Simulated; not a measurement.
# MgNaH (singlet): from Hartree-Fock to the top rungs at distance Na1–Mg2 = 10.158 Å, cc-pVTZ

The task here is to estimate one member of a computed series from the others.

The runs use an electronic-structure code, Gaussian basis; cc-pVTZ, core rule «outside noble gas», up to 10 orbitals frozen.

To be run: UHF; CCSD(T) on RHF; CCSD(T) on UHF; BCCD(T) on RHF; CCSDT(Q) on RHF; CCSDT(Q) on UHF; Full CI.

40 further runs of the same task are left out: 23 for a known fault of the program, 13 that didn't finish, 4 set aside as unsound or not needed. Runs told in other sessions of the task aren't counted.

## The geometry

The geometry derives from a PBE0/def2-TZVP stationary point (not a proven minimum). One bond is set to the value named and the two fragments are kept rigid.

3 atoms, charge 0, spin multiplicity 1.

Atoms are counted from 1 here; the program's logs count them from 0.

Bond lengths: Mg2–H3 1.747 Å.

The first run:

Input file in.yaml:

```yaml
crystal:
  periodic: [false, false, false]
  atoms:
    - {symbol: Na, position_ang: [0.000000, 0.000000, 7.354467]}
    - {symbol: Mg, position_ang: [0.000000, 0.000000, -2.803533]}
    - {symbol: H, position_ang: [0.000000, 0.000000, -4.550933]}
basis:
  gaussian: {orbitals: cc-pVTZ}
magnetization: {spin_polarized: true, initial_magnetization: 0}
hamiltonian: {xc: hf}
output: {orbitals: {seedname: orbitals}}
```

On the command line:

```console
dft run in.yaml --threads 1 --pin off --events-out ev --progress --plain --max-ram 2393MiB
```

Steps of the session up to this table: UHF; CCSD(T) on RHF; CCSD(T) on UHF; BCCD(T) on RHF; CCSDT(Q) on RHF; CCSDT(Q) on UHF; Full CI.

One table of the session follows, with a row left open; its other results are not shown here.

It belongs to the step «Misses and costs». 

| method | from FCI (kJ/mol) |
| --- | --- |
| RHF | +340.8 |
| UHF | +108.7 |
| RMP2 | +70.5 |
| UMP2 | +28.0 |
| RCCSD | +15.2 |
| UCCSD | +1.6 |
| RCCSD(T) | -7.9 |
| UCCSD(T) | +0.3 |
| BCCD(T) | ? |
| RCCSDT | -0.1 |
| UCCSDT | -0.2 |
| RCCSDT(Q) | +0.1 |
| UCCSDT(Q) | -0.2 |
| FCI | 0 |

Q: Estimate the row for BCCD(T) from the others.

The run gave: from FCI (kJ/mol): -5.4. In the column «from FCI (kJ/mol)» it lies between RCCSD(T) (-7.9) and UCCSDT (-0.2).

The program flags RCCSD(T), BCCD(T), RCCSDT(Q) as in doubt (see the logs), so those rows may rest on another solution.

Caveats from the session: The determinant of CCSD(T) (⟨S²⟩ 1.01) is far from a pure spin state, so its energy mixes those of several spin states; high orders of coupled cluster remove much of that, low ones don't. The report flags that the cluster equations may have other roots. The determinant of CCSDT(Q) (⟨S²⟩ 1.01) is far from a pure spin state, so its energy mixes those of several spin states; high orders of coupled cluster remove much of that, low ones don't. The program flags RCCSD(T), BCCD(T), RCCSDT(Q) as in doubt, so those rows may rest on another solution. RCCSD(T), BCCD(T), UCCSDT, UCCSDT(Q) fall below full CI: unrestricted runs freeze a spin-polarised core, another one than full CI's, and coupled cluster isn't variational. Restricted and unrestricted rows rest on different reference determinants; a gap between their highest levels can come from leftover correlation error, from unlike frozen cores or from another state. Warnings in the runs' records: large orbital response.

Run times: 7 timed runs behind this (inputs of 3 atoms) took 2.4 s to 1.7 min of wall time each (median 23 s), on one thread of Arm Neoverse N1. Among them: BCCD(T)/cc-pVTZ, 8.5 s; CCSD(T)/cc-pVTZ (2 runs), 13 to 23 s each; CCSDT(Q)/cc-pVTZ (2 runs), 42 s to 1.7 min each. The times give a sense of scale, and aren't a controlled comparison. The hosts were shared with other jobs. The program was a development build.
